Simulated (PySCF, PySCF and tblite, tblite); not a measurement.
**C₃H₆O₂: a scan of pseudorotation**

Aim: follow energy and NMR parameters of C₃H₆O₂ (`C1COCO1`) along pseudorotation.

Computed with tblite 0.8.0 (tight binding) and PySCF 2.14.0 (DFT, with response routines of our own); each step states its level. Atoms count from 0 throughout.

## 1. The starting structure

11 atoms, charge 0, multiplicity 1; geometry from: force field or distance geometry start.

Bonds of the start (Å): C0–C1 1.50, C0–H5 1.10, C0–H6 1.09, C0–O4 1.41, C1–H7 1.08, C1–H8 1.09, C1–O2 1.44, C3–H10 1.09, C3–H9 1.10, C3–O4 1.42, O2–C3 1.43.

## 2. GFN2-xTB relaxation, start minimum

Job settings and geometry (Å):

```
{"job": {"xc": "GFN2-xTB", "basis": "xTB", "kind": "relax"}, "charge": 0, "multiplicity": 1}
C     -0.294400     1.032600     0.032300
C     -1.031800    -0.269300     0.180300
O      0.030900    -1.198000     0.489200
C      1.160000    -0.658500    -0.208500
O      0.894900     0.665500    -0.638700
H     -0.868600     1.775500    -0.544700
H     -0.025800     1.464800     1.000000
H     -1.493900    -0.582600    -0.742700
H     -1.768100    -0.268600     0.989500
H      2.013900    -0.662300     0.484300
H      1.388300    -1.296400    -1.067000
```

Command:

```console
> OMP_NUM_THREADS=1 python ens_run.py task.json out
```

One launch serves the whole session.

The log of the run:

```text
step      E/eV     max force
  0    -478.93663    1.386
  1    -478.98693    0.462
  2    -478.99666    0.265
  3    -479.00377    0.255
  4    -479.01032    0.247
  5    -479.01312    0.138
  6    -479.01504    0.117
  7    -479.01668    0.156
  8    -479.01801    0.145
  9    -479.01876    0.077
 10    -479.01925    0.063
 11    -479.01980    0.071
 12    -479.02052    0.104
 13    -479.02125    0.084
 14    -479.02187    0.073
 15    -479.02247    0.075
 16    -479.02316    0.085
 17    -479.02388    0.093
 18    -479.02445    0.055
 19    -479.02477    0.035
 20    -479.02493    0.029
 21    -479.02501    0.022
 22    -479.02503    0.009
 23    -479.02504    0.006
 24    -479.02504    0.006
 25    -479.02504    0.006
 26    -479.02505    0.004
 27    -479.02505    0.003
 28    -478.98513    0.968
 29    -479.01777    0.414
 30    -479.02455    0.196
 31    -479.02707    0.135
 32    -479.02811    0.081
 33    -479.02847    0.041
 34    -479.02867    0.042
 35    -479.02888    0.053
 36    -479.02908    0.045
 37    -479.02922    0.036
 38    -479.02934    0.038
 39    -479.02950    0.042
 40    -479.02977    0.071
 41    -479.03016    0.081
 42    -479.03053    0.067
 43    -479.03082    0.054
 44    -479.03108    0.061
 45    -479.03136    0.068
 46    -479.03161    0.051
 47    -479.03177    0.037
 48    -479.03187    0.035
 49    -479.03199    0.037
 50    -479.03216    0.047
 51    -479.03234    0.041
 52    -479.03252    0.040
 53    -479.03270    0.054
 54    -479.03299    0.066
 55    -479.03352    0.099
 56    -479.03436    0.156
 57    -479.03551    0.148
 58    -479.03709    0.135
 59    -479.03801    0.155
 60    -479.03566    0.371
 61    -479.04052    0.100
 62    -479.04163    0.092
 63    -479.04251    0.278
 64    -479.04492    0.068
 65    -479.04550    0.070
 66    -479.04641    0.092
 67    -479.04687    0.051
 68    -479.04740    0.047
 69    -479.04756    0.043
 70    -479.04798    0.043
 71    -479.04826    0.045
 72    -479.04853    0.050
 73    -479.04871    0.047
 74    -479.04893    0.042
 75    -479.04928    0.049
 76    -479.04972    0.046
 77    -479.05007    0.044
 78    -479.05031    0.045
 79    -479.05050    0.042
 80    -479.05027    0.086
 81    -479.05070    0.022
 82    -479.05074    0.013
 83    -479.05076    0.007
 84    -479.05076    0.007
 85    -479.05077    0.005
 86    -479.05077    0.004
 87    -479.05078    0.002
```

Gain 0.114 eV; displacement 0.42 Å root mean square.

## 3. Relaxed scan, pseudorotation

Job settings and geometry (Å):

```
{"job": {"xc": "GFN2-xTB", "basis": "xTB", "coordinate": [["phase", [0, 1, 2, 3, 4], 1]], "kind": "drive"}, "charge": 0, "multiplicity": 1}
C     -0.261352     1.063881    -0.012330
C     -0.996414    -0.274489     0.238219
O     -0.071840    -1.260837    -0.175927
C      1.181419    -0.645256    -0.128505
O      0.993028     0.677211    -0.537945
H     -0.755758     1.696152    -0.750867
H     -0.130474     1.624043     0.922113
H     -1.901105    -0.388837    -0.360027
H     -1.240588    -0.398555     1.300766
H      1.591014    -0.677809     0.902476
H      1.862004    -1.148058    -0.818120
```

The log of the run:

```text
point  coordinate     E/eV
  0   -162.000     -479.05075
  1   -144.000     -479.04803
  2   -126.100     -479.04141
  3   -108.100     -479.03354
  4    -90.000     -479.02736
  5    -72.000     -479.02501
  6    -54.000     -479.02739
  7    -35.900     -479.03353
  8    -17.900     -479.04140
  9      0.000     -479.04811
 10     18.000     -479.05076
 11     36.000     -479.04808
 12     53.900     -479.04133
 13     71.900     -479.03352
 14     90.000     -479.02738
 15    108.000     -479.02502
 16    126.000     -479.02739
 17    144.100     -479.03352
 18    162.100     -479.04140
 19    180.000     -479.04810
```

The highest point is number 5, 0.6 kcal/mol above the first.

## 4. Shieldings, coordinate held at 0: PBE0/pcSseg-1 in benzene

Job settings and geometry (Å):

```
{"job": {"kind": "nmr", "xc": "PBE0", "basis": "pcSseg-1", "solvent": "benzene", "every": 2, "pop": false}, "charge": 0, "multiplicity": 1}
C     -0.283106     1.076432     0.065461
C     -0.962312    -0.293761     0.281604
O      0.113053    -1.156811     0.582582
C      1.202818    -0.619591    -0.100699
O      1.099887     0.774807    -0.001649
H     -0.615406     1.551835    -0.863837
H     -0.441045     1.760611     0.902707
H     -1.475684    -0.624503    -0.631565
H     -1.656925    -0.309166     1.120497
H      2.130690    -0.952046     0.369332
H      1.186659    -0.928197    -1.166300
```

The log of the run:

```text
coarse grid: 9152 points
cycle   1  E = -267.8873533636  dE =  7.705e-01  |g| = 6.883e-01  |ddm| = 2.800e+00
cycle   2  E = -267.8131050892  dE =  7.425e-02  |g| = 9.550e-01  |ddm| = 1.007e+00
cycle   3  E = -267.9684370991  dE = -1.553e-01  |g| = 5.359e-02  |ddm| = 6.232e-01
cycle   4  E = -267.9689342583  dE = -4.972e-04  |g| = 1.432e-02  |ddm| = 3.595e-02
cycle   5  E = -267.9689742720  dE = -4.001e-05  |g| = 6.536e-03  |ddm| = 1.435e-02
cycle   6  E = -267.9689837413  dE = -9.469e-06  |g| = 4.371e-04  |ddm| = 4.440e-03
final grid: 88272 points
cycle   7  E = -268.0213826786  dE = -1.673e-05  |g| = 1.294e-02  |ddm| = 2.006e-02
cycle   8  E = -268.0213534270  dE =  2.925e-05  |g| = 1.842e-02  |ddm| = 1.577e-02
cycle   9  E = -268.0214120541  dE = -5.863e-05  |g| = 7.706e-04  |ddm| = 9.572e-03
cycle  10  E = -268.0214121844  dE = -1.303e-07  |g| = 1.335e-04  |ddm| = 7.200e-04
cycle  11  E = -268.0214121880  dE = -3.661e-09  |g| = 2.162e-05  |ddm| = 1.129e-04
cycle  12  E = -268.0214121881  dE = -7.799e-11  |g| = 1.003e-05  |ddm| = 2.374e-05
converged SCF energy = -268.0214121881

GIAO shielding tensors (ppm)
atom      isotropic    diamagn.    paramagn.     s11        s22        s33       span
  0 C      119.877     246.267    -126.390     85.464    105.825    168.341     82.876
  1 C      118.938     247.108    -128.170     81.806    105.562    169.447     87.641
  2 O      257.810     396.780    -138.970    164.948    268.709    339.773    174.824
  3 C       86.756     243.187    -156.431     48.469     93.908    117.891     69.422
  4 O      270.177     396.975    -126.798    161.297    283.851    365.384    204.087
  5 H       27.719      29.391      -1.672     23.816     25.888     33.453      9.637
  6 H       27.610      29.144      -1.534     23.266     25.700     33.865     10.599
  7 H       27.813      29.777      -1.963     23.101     26.363     33.975     10.874
  8 H       27.420      29.072      -1.652     23.872     25.394     32.994      9.123
  9 H       26.177      28.040      -1.863     22.059     24.949     31.522      9.463
 10 H       26.849      29.132      -2.283     21.625     25.863     33.060     11.436
```

Wall time 6.5 s (1 thread of Intel Xeon Platinum 8375C at 2.90GHz, shared host); peak memory 0.54 GiB.

Key values: HOMO -7.48 eV, LUMO 1.55 eV; dipole 1.74 D.

## 5. Shieldings, coordinate held at 71.9: PBE0/pcSseg-1 in benzene

Job settings and geometry (Å):

```
{"job": {"kind": "nmr", "xc": "PBE0", "basis": "pcSseg-1", "solvent": "benzene", "every": 2, "pop": false}, "charge": 0, "multiplicity": 1}
C     -0.297426     1.040217     0.014969
C     -1.000727    -0.288604     0.318424
O     -0.005288    -1.260004     0.047852
C      1.223385    -0.587569    -0.116152
O      1.055015     0.738280     0.280960
H     -0.431013     1.322375    -1.038893
H     -0.598691     1.861433     0.662570
H     -1.867602    -0.474080    -0.319227
H     -1.295465    -0.354044     1.372970
H      1.996948    -1.049135     0.508115
H      1.521279    -0.650324    -1.180955
```

The log of the run:

```text
coarse grid: 9152 points
cycle   1  E = -267.8874237885  dE =  7.673e-01  |g| = 6.884e-01  |ddm| = 2.802e+00
cycle   2  E = -267.8146892195  dE =  7.273e-02  |g| = 9.510e-01  |ddm| = 9.932e-01
cycle   3  E = -267.9684498177  dE = -1.538e-01  |g| = 5.307e-02  |ddm| = 6.101e-01
cycle   4  E = -267.9689360676  dE = -4.862e-04  |g| = 1.362e-02  |ddm| = 3.515e-02
cycle   5  E = -267.9689713583  dE = -3.529e-05  |g| = 6.485e-03  |ddm| = 1.384e-02
cycle   6  E = -267.9689807034  dE = -9.345e-06  |g| = 4.408e-04  |ddm| = 4.383e-03
final grid: 88272 points
cycle   7  E = -268.0210082507  dE = -1.572e-05  |g| = 1.312e-02  |ddm| = 1.788e-02
cycle   8  E = -268.0209786664  dE =  2.958e-05  |g| = 1.860e-02  |ddm| = 1.571e-02
cycle   9  E = -268.0210382132  dE = -5.955e-05  |g| = 7.648e-04  |ddm| = 9.560e-03
cycle  10  E = -268.0210383412  dE = -1.280e-07  |g| = 1.278e-04  |ddm| = 7.144e-04
cycle  11  E = -268.0210383445  dE = -3.376e-09  |g| = 1.842e-05  |ddm| = 1.012e-04
cycle  12  E = -268.0210383446  dE = -5.923e-11  |g| = 6.248e-06  |ddm| = 1.773e-05
converged SCF energy = -268.0210383446

GIAO shielding tensors (ppm)
atom      isotropic    diamagn.    paramagn.     s11        s22        s33       span
  0 C      117.342     247.420    -130.078     79.788    106.761    165.477     85.689
  1 C      118.466     245.905    -127.439     86.074    105.779    163.544     77.470
  2 O      281.656     397.443    -115.788    164.982    289.500    390.485    225.503
  3 C       85.245     241.805    -156.560     48.827     88.827    118.080     69.253
  4 O      262.107     396.872    -134.765    177.222    261.604    347.495    170.273
  5 H       27.805      29.809      -2.004     22.878     26.337     34.200     11.322
  6 H       27.378      29.012      -1.635     23.941     25.431     32.761      8.820
  7 H       27.529      29.108      -1.579     23.927     25.733     32.928      9.001
  8 H       27.748      29.346      -1.597     22.913     25.849     34.482     11.569
  9 H       26.093      28.061      -1.969     21.943     25.031     31.305      9.362
 10 H       26.478      28.759      -2.282     21.447     25.510     32.477     11.030
```

Run time: 6.3 s. Hardware: 1 thread of Intel Xeon Platinum 8375C at 2.90GHz, shared host; peak memory 0.55 GiB.

Key values: HOMO -7.28 eV, LUMO 1.60 eV; dipole 1.58 D.

## 6. Shieldings, coordinate held at 144.1: PBE0/pcSseg-1 in benzene

Job settings and geometry (Å):

```
{"job": {"kind": "nmr", "xc": "PBE0", "basis": "pcSseg-1", "solvent": "benzene", "every": 2, "pop": false}, "charge": 0, "multiplicity": 1}
C     -0.336896     1.070548    -0.011355
C     -0.962000    -0.298687     0.281868
O     -0.047796    -1.187912    -0.321873
C      1.207374    -0.609758    -0.138316
O      1.049479     0.790707    -0.096569
H     -0.686738     1.473096    -0.969729
H     -0.507969     1.802993     0.780085
H     -1.938368    -0.449262    -0.174997
H     -1.018837    -0.479010     1.364439
H      1.665115    -0.942831     0.813193
H      1.854419    -0.896117    -0.975041
```

The log of the run:

```text
coarse grid: 9152 points
cycle   1  E = -267.8872596354  dE =  7.677e-01  |g| = 6.883e-01  |ddm| = 2.802e+00
cycle   2  E = -267.8147422277  dE =  7.252e-02  |g| = 9.503e-01  |ddm| = 9.917e-01
cycle   3  E = -267.9682470968  dE = -1.535e-01  |g| = 5.309e-02  |ddm| = 6.087e-01
cycle   4  E = -267.9687337012  dE = -4.866e-04  |g| = 1.363e-02  |ddm| = 3.516e-02
cycle   5  E = -267.9687690300  dE = -3.533e-05  |g| = 6.482e-03  |ddm| = 1.385e-02
cycle   6  E = -267.9687783685  dE = -9.339e-06  |g| = 4.346e-04  |ddm| = 4.383e-03
final grid: 88272 points
cycle   7  E = -268.0210037454  dE = -1.606e-05  |g| = 1.320e-02  |ddm| = 1.887e-02
cycle   8  E = -268.0209736069  dE =  3.014e-05  |g| = 1.876e-02  |ddm| = 1.606e-02
cycle   9  E = -268.0210342055  dE = -6.060e-05  |g| = 7.660e-04  |ddm| = 9.663e-03
cycle  10  E = -268.0210343341  dE = -1.286e-07  |g| = 1.320e-04  |ddm| = 7.122e-04
cycle  11  E = -268.0210343376  dE = -3.495e-09  |g| = 3.192e-05  |ddm| = 1.146e-04
cycle  12  E = -268.0210343377  dE = -1.059e-10  |g| = 2.175e-05  |ddm| = 3.271e-05
converged SCF energy = -268.0210343377

GIAO shielding tensors (ppm)
atom      isotropic    diamagn.    paramagn.     s11        s22        s33       span
  0 C      118.505     246.046    -127.541     86.125    105.793    163.595     77.470
  1 C      117.369     247.204    -129.835     79.819    106.809    165.478     85.659
  2 O      262.193     396.962    -134.769    177.228    261.714    347.638    170.410
  3 C       85.322     241.668    -156.346     48.946     88.844    118.176     69.230
  4 O      281.731     397.471    -115.740    165.052    289.520    390.621    225.568
  5 H       27.754      29.439      -1.684     22.921     25.854     34.487     11.566
  6 H       27.534      29.021      -1.487     23.929     25.737     32.935      9.005
  7 H       27.377      29.073      -1.696     23.938     25.430     32.763      8.824
  8 H       27.809      29.705      -1.896     22.877     26.342     34.208     11.331
  9 H       26.485      28.665      -2.180     21.456     25.515     32.483     11.026
 10 H       26.099      28.124      -2.025     21.949     25.034     31.314      9.366
```

It took 6.3 s on 1 thread of Intel Xeon Platinum 8375C at 2.90GHz, shared host; peak memory 0.54 GiB.

In short: HOMO -7.28 eV, LUMO 1.60 eV; dipole 1.58 D.

## 7. Shieldings, coordinate held at 216: PBE0/pcSseg-1 in benzene

Job settings and geometry (Å):

```
{"job": {"kind": "nmr", "xc": "PBE0", "basis": "pcSseg-1", "solvent": "benzene", "every": 2, "pop": false}, "charge": 0, "multiplicity": 1}
C     -0.253666     1.052988     0.000517
C     -1.010704    -0.273830     0.229537
O     -0.045748    -1.277245    -0.034944
C      1.194586    -0.631210    -0.131569
O      0.949604     0.651790    -0.618552
H     -0.768048     1.739054    -0.671534
H     -0.046393     1.553854     0.956043
H     -1.842563    -0.411963    -0.465787
H     -1.377651    -0.358349     1.258676
H      1.679884    -0.585913     0.865392
H      1.833628    -1.172221    -0.833003
```

The log of the run:

```text
coarse grid: 9152 points
cycle   1  E = -267.8878545505  dE =  7.690e-01  |g| = 6.883e-01  |ddm| = 2.800e+00
cycle   2  E = -267.8136292265  dE =  7.423e-02  |g| = 9.549e-01  |ddm| = 1.006e+00
cycle   3  E = -267.9689422342  dE = -1.553e-01  |g| = 5.350e-02  |ddm| = 6.227e-01
cycle   4  E = -267.9694377840  dE = -4.955e-04  |g| = 1.427e-02  |ddm| = 3.585e-02
cycle   5  E = -267.9694774579  dE = -3.967e-05  |g| = 6.523e-03  |ddm| = 1.431e-02
cycle   6  E = -267.9694869087  dE = -9.451e-06  |g| = 4.106e-04  |ddm| = 4.429e-03
final grid: 88272 points
cycle   7  E = -268.0213356557  dE = -1.551e-05  |g| = 1.300e-02  |ddm| = 1.791e-02
cycle   8  E = -268.0213064424  dE =  2.921e-05  |g| = 1.844e-02  |ddm| = 1.576e-02
cycle   9  E = -268.0213652445  dE = -5.880e-05  |g| = 8.031e-04  |ddm| = 9.559e-03
cycle  10  E = -268.0213653854  dE = -1.409e-07  |g| = 1.267e-04  |ddm| = 7.476e-04
cycle  11  E = -268.0213653887  dE = -3.262e-09  |g| = 2.347e-05  |ddm| = 1.023e-04
cycle  12  E = -268.0213653887  dE = -6.719e-11  |g| = 1.541e-05  |ddm| = 2.342e-05
converged SCF energy = -268.0213653887

GIAO shielding tensors (ppm)
atom      isotropic    diamagn.    paramagn.     s11        s22        s33       span
  0 C      118.899     247.023    -128.124     81.524    105.687    169.485     87.962
  1 C      119.736     246.128    -126.392     85.213    105.688    168.308     83.094
  2 O      270.366     397.152    -126.785    161.084    283.375    366.640    205.556
  3 C       86.625     242.817    -156.193     48.248     93.737    117.890     69.642
  4 O      258.423     396.912    -138.490    165.203    268.576    341.489    176.286
  5 H       27.410      29.081      -1.671     23.845     25.392     32.993      9.148
  6 H       27.799      29.616      -1.817     23.090     26.351     33.956     10.866
  7 H       27.595      29.245      -1.650     23.265     25.682     33.838     10.573
  8 H       27.703      29.320      -1.616     23.805     25.871     33.434      9.630
  9 H       26.821      28.943      -2.122     21.602     25.845     33.016     11.414
 10 H       26.164      28.067      -1.903     22.040     24.946     31.507      9.467
```

It took 6.3 s on 1 thread of Intel Xeon Platinum 8375C at 2.90GHz, shared host; peak memory 0.55 GiB.

Key values: HOMO -7.47 eV, LUMO 1.54 eV; dipole 1.73 D.

## 8. Shieldings, coordinate held at 288: PBE0/pcSseg-1 in benzene

Job settings and geometry (Å):

```
{"job": {"kind": "nmr", "xc": "PBE0", "basis": "pcSseg-1", "solvent": "benzene", "every": 2, "pop": false}, "charge": 0, "multiplicity": 1}
C     -0.285945     1.071295     0.059220
C     -1.008430    -0.266519     0.227524
O      0.057178    -1.153273     0.501773
C      1.202500    -0.629814    -0.120710
O      0.933016     0.683025    -0.541102
H     -0.787627     1.772396    -0.606535
H     -0.101214     1.541686     1.034872
H     -1.518747    -0.555615    -0.701425
H     -1.705710    -0.296344     1.063804
H      2.027554    -0.655274     0.609132
H      1.482970    -1.221288    -1.007215
```

The log of the run:

```text
coarse grid: 9152 points
cycle   1  E = -267.8872660371  dE =  7.652e-01  |g| = 6.881e-01  |ddm| = 2.801e+00
cycle   2  E = -267.8150337515  dE =  7.223e-02  |g| = 9.494e-01  |ddm| = 9.859e-01
cycle   3  E = -267.9681554200  dE = -1.531e-01  |g| = 5.324e-02  |ddm| = 6.043e-01
cycle   4  E = -267.9686446004  dE = -4.892e-04  |g| = 1.334e-02  |ddm| = 3.523e-02
cycle   5  E = -267.9686781481  dE = -3.355e-05  |g| = 6.451e-03  |ddm| = 1.368e-02
cycle   6  E = -267.9686874448  dE = -9.297e-06  |g| = 3.673e-04  |ddm| = 4.368e-03
final grid: 88272 points
cycle   7  E = -268.0207132983  dE = -1.584e-05  |g| = 1.292e-02  |ddm| = 1.792e-02
cycle   8  E = -268.0206848435  dE =  2.845e-05  |g| = 1.828e-02  |ddm| = 1.567e-02
cycle   9  E = -268.0207425309  dE = -5.769e-05  |g| = 7.836e-04  |ddm| = 9.397e-03
cycle  10  E = -268.0207426652  dE = -1.344e-07  |g| = 1.240e-04  |ddm| = 7.240e-04
cycle  11  E = -268.0207426684  dE = -3.121e-09  |g| = 2.107e-05  |ddm| = 1.036e-04
cycle  12  E = -268.0207426684  dE = -5.900e-11  |g| = 1.168e-05  |ddm| = 1.952e-05
converged SCF energy = -268.0207426684

GIAO shielding tensors (ppm)
atom      isotropic    diamagn.    paramagn.     s11        s22        s33       span
  0 C      117.563     246.690    -129.126     83.225    108.356    161.108     77.883
  1 C      117.598     246.674    -129.076     83.280    108.378    161.137     77.857
  2 O      275.589     397.226    -121.637    174.990    274.427    377.348    202.358
  3 C       84.865     241.064    -156.199     49.703     86.089    118.805     69.102
  4 O      275.537     397.284    -121.747    175.015    274.271    377.325    202.309
  5 H       27.464      29.028      -1.564     23.903     25.665     32.824      8.921
  6 H       27.831      29.553      -1.723     22.949     26.024     34.520     11.571
  7 H       27.834      29.694      -1.860     22.950     26.023     34.529     11.580
  8 H       27.470      29.010      -1.540     23.917     25.665     32.828      8.910
  9 H       26.206      28.288      -2.082     21.682     25.200     31.736     10.053
 10 H       26.203      28.372      -2.170     21.685     25.197     31.727     10.042
```

It took 6.3 s on 1 thread of Intel Xeon Platinum 8375C at 2.90GHz, shared host; peak memory 0.55 GiB.

This run: HOMO -7.25 eV, LUMO 1.64 eV; dipole 1.45 D.

[end of part 1 of 4]
